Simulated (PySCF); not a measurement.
Isomers of C4H6F2. Method used: PBE0-D3(BJ)/def2-SVP geometry optimisation, gas phase (PySCF 2.14.0). One conformer each; no zero-point energy, no entropy. No frequencies were run at this level. Point groups hold within 0.08 Å.

Question: Order them by energy at this level, lowest first, and give relative energies in kJ/mol.
A. `[CH2:1]=[CH:2][CH2:3][CH:4]([F:5])[F:6]` with C1–C2–C3–C4 -122°, C2–C3–C4–F5 -60°
B. `[CH3:1][C@H:2]([F:3])/[CH:4]=[CH:5]\[F:6]` with C1–C2–C4–C5 -110°
C. `[F:1][CH2:2][C:3]1([F:4])[CH2:5][CH2:6]1` with F1–C2–C3–F4 180°
D. `[CH3:1]/[CH:2]=[CH:3]\[CH:4]([F:5])[F:6]` with C2–C3–C4–F5 -54°

Answer: A (0.0), D (4.8), B (26.0), C (43.1).

As drawn, the lowest has two fluorines on one carbon and a C=C bond outside aromatic rings, which the highest lacks; the highest has a three-membered ring, which the lowest lacks. Neighbours about 10 kJ/mol apart or less (C=CCC(F)F and C/C=C\C(F)F) can change places with a better method, another conformer or zero-point energy.

```json
{"SMILES": "C=CCC(F)F", "E (Eh)": "-355.06131", "E rel (kJ/mol)": "0.0", "dipole (D)": "1.87", "point group": "C1", "A, B, C (MHz)": "8086, 1950, 1676"}
{"SMILES": "C/C=C\\C(F)F", "E (Eh)": "-355.05948", "E rel (kJ/mol)": "4.8", "dipole (D)": "2.41", "point group": "C1", "A, B, C (MHz)": "7180, 2303, 1855"}
{"SMILES": "C[C@H](F)/C=C\\F", "E (Eh)": "-355.05140", "E rel (kJ/mol)": "26.0", "dipole (D)": "1.79", "point group": "C1", "A, B, C (MHz)": "6371, 2038, 1869"}
{"SMILES": "FCC1(F)CC1", "E (Eh)": "-355.04489", "E rel (kJ/mol)": "43.1", "dipole (D)": "0.13", "point group": "Cs", "A, B, C (MHz)": "5351, 3162, 2400"}
```

Time and hardware: 4 timed runs behind this (PBE0-D3(BJ)/def2-SVP geometry optimisation; inputs of 12 atoms) took 33 to 80 s of wall time each, on one thread of Arm Neoverse N1 or Arm Neoverse V2 (where recorded). Some hosts were shared, so the times are rough.
